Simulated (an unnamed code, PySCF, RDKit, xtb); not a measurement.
# CHBN: from the formula to a structure

Task: start from the formula CHBN (odd number of electrons), draw up candidate structures, narrow them down in stages, and characterise the one that lies lowest at 298.15 K.

The funnel: GFN2-xTB relaxations, single points with a density functional, relaxations at B3LYP-D3(BJ)/def2-SVP, harmonic vibrations, and a last energy at a higher level. All values are calculated.

6 further runs of the same task are left out: 6 set aside as unsound or not needed.

**1. Drawing up candidates**

A program enumerates the bonding patterns with one Lewis structure each (two rings at most, one unusual centre or charged pair), with their diastereomers. O–O, O–halogen and N–halogen bonds and N–N–N chains are not drawn. That gives 10 candidates.

```tsv
label	SMILES	spin
c110	[C+]#[B-][NH]	doublet
c192	[B]1C=N1	doublet
c238	[BH]C#N	doublet
c296	[B]=C=N	doublet
c300	B1=[C]N1	doublet
c503	[B]=[N+]=[CH-]	doublet
c647	[B]C=[N]	doublet
c709	[BH][N+]#[C-]	doublet
c752	[CH+]=[B-]=[N]	doublet
c791	B1[C]=N1	doublet
```

Candidates are built by distance geometry, with a force field where one applies, in up to four conformers (letters a to d). 6 starts with atoms placed at random are added, to find patterns that the rules miss.

Q: Predict the outcome of this search (final energies at CCSD(T)/def2-TZVPP).

| quantity | value |
| --- | --- |
| lowest structure found | [BH]C#N, doublet, Cs |
| next finalist | [BH][N+]#[C-], doublet, 2.8 kcal/mol higher in G |
| share at equilibrium, among the finalists | 99.1 % |
| harmonic wavenumbers, lowest and highest (B3LYP-D3(BJ)/def2-SVP) | 314 and 2746 cm⁻¹ |
| rotational constants, same geometry | 31.88, 0.3465, 0.3428 cm⁻¹ |
| dipole moment (PBE0/def2-TZVPD) | 2.67 D |
| HOMO energy (highest over α and β) (PBE0/def2-TZVPD) | -6.96 eV |
| LUMO energy (lowest over α and β) (PBE0/def2-TZVPD) | -3.74 eV |
| lowest excitation (TD-B3LYP/def2-SVPD) | 0.89 eV (f = 0.001) |
| vertical ionisation energy (to the singlet cation) | 9.57 eV |
| vertical electron affinity | 0.87 eV |
| vertical quartet less doublet | +4.12 eV |

The search ends on `[BH]C#N`. The margin, 2.8 kcal/mol, is modest. GFN2-xTB and HF/STO-3G already put its bonding pattern lowest among the structures in one piece; r2SCAN-D4/def2-SVP and MP2/def2-TZVPP favour the doublet B1[C]=N1; B3LYP-D3(BJ)/def2-SVP and HF/def2-TZVPP favour the doublet [BH][N+]#[C-]. A large T1 diagnostic among the finalists warns that one reference determinant may not suffice. It concerns: the winner. One minimum inside the window was never screened. The stability test raises a flag; for an open shell a flag towards a general spinor solution can be the free rotation of the spin. Lowest found is not proven lowest: the search is finite, and each finalist counts with one conformer.
